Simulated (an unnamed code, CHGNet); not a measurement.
For CaCO3 (R-3c, No. 167), the machine-learned potential CHGNet 0.3.0 (trained on PBE and PBE+U data) gives:

```
Property                          Result
------------------------------  --------
equilibrium lattice constant a   5.071 Å
lattice parameter c             17.062 Å
```

**Question.** What does HSE06 (plane waves, PAW; the unnamed code) give for the same quantities?

**Answer.** 
- lattice constant a: 5.004 Å (decreases by 1.3 %)
- lattice parameter c: 17.145 Å (goes up by 0.5 %)

Changes are worked out from the printed values.

Unless a cell is named, each level is at its own relaxed cell (CHGNet 0.3.0 12.66, HSE06 12.39 Å³/atom).

The unnamed code's density-functional and Hartree–Fock values are scalar-relativistic unless marked +SOC, with PAW data made under PBE.
